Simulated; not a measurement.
We consider rock-salt SrSe, described by B3LYP (VWN-RPA form) (plane waves, PAW).

Input file:

Input:
```yaml
crystal:
  lattice:
    - [0.0, 3.1204964148, 3.1204964148]
    - [3.1204964148, 0.0, 3.1204964148]
    - [3.1204964148, 3.1204964148, 0.0]
  atoms:
    - { symbol: Sr, position: [0.0, 0.0, 0.0] }
    - { symbol: Se, position: [0.5, 0.5, 0.5] }
basis:
  ecutwfc: 460
  ecutrho_ratio: 4
  xc_grid: 2
kpoints:
  mp_grid: { grid: [8, 8, 8] }
hamiltonian:
  xc: b3lyp
  dispersion: none
  pseudopotentials: { kind: paw }
scf:
  occupations: { method: fermi_dirac, width: 0.01 }
  convergence: { dr2_threshold: 0.0000000002 }
output:
  forces: true
  stress: true
  eigenvalues: true
```

Excerpt of the program's output:

```
WARN output.stress: scf.exx.energy_threshold = 1e-6 eV is looser than the 2e-8 eV advised for a stress under a hybrid functional (1e-8 eV for each atom of the …
Crystal: 2 atoms, lattice volume = 60.772 Å³
Basis set: ecut = 460 eV, 1363 PW (Γ), exchange–correlation on 64×64×64 points (8 copies of the dense FFT grid, shifted against one another)
Bands: 17, of which v1, the nominal top of the filled ones, is band 13 counted from 1 (12 counted from 0)
Symmetry: 48 space group operations
Space group: Fm-3m (ITA 225), of the structure as read, at distance tolerance 3.9e-5 Å
k-points: 29 of 512
Functional: x = 0.1 slater + 0.9 b88, c = 0.19 vwn_rpa + 0.81 lyp, warm-up for x = 0.08 slater + 0.72 b88 + 0.2 exact, c = 0.19 vwn_rpa + 0.81 lyp
SCF iter   1: F=—  HF=-9035.586590 eV  |F-HF|=—  |Δ(HF+E_count)|=         —  Δρ=5.48e-3  dr2=2.30e-2
SCF iter   2: F=—  HF=-9035.581129 eV  |F-HF|=—  |Δ(HF+E_count)|=   5.46e-3  Δρ=1.05e-3  dr2=7.35e-4
  ...
Crystal: 2 atoms, lattice volume = 60.772 Å³
Initial density: handed on by an earlier stage of this run
Functional: x = 0.08 slater + 0.72 b88 + 0.2 exact, c = 0.19 vwn_rpa + 0.81 lyp
Crystal: 2 atoms, lattice volume = 60.772 Å³
SCF iter   4: F=—  HF=-9039.784453 eV  |F-HF|=—  |Δ(HF+E_count)|=   9.12e-8  Δρ=1.51e-6  dr2=8.40e-10
SCF iter   5: F=-9039.784453 eV  HF=-9039.784453 eV  |F-HF|=1.06e-10  |Δ(HF+E_count)|=   1.10e-9  Δρ=4.78e-7  dr2=1.03e-10
SCF 3 converged in 5 iterations: F = -9039.784453 eV  dr2 = 1.03e-10
Free energy (F): -9039.784453 eV
Internal energy: -9039.784453 eV  (E = F + TS)
E sigma→0 (E₀):  -9039.784453 eV
Fermi energy:    7.886794 eV
--- Forces (eV/Å), atoms counted from 1 ---
  atom   1  Sr    -0.00000000     0.00000000     0.00000000
  atom   2  Se    -0.00000000     0.00000000     0.00000000
--- Stress (GPa, compression-positive) ---
        2.336547      -0.000000      -0.000000
        0.000000       2.336547      -0.000000
       -0.000000       0.000000       2.336547
  P = ⅓ Tr σ = 2.3365 GPa (23.365 kbar)
```

The cell is one volume of an energy–volume scan, off the minimum.

The PAW data were made under PBE.

The result took roughly 4 core-minutes.
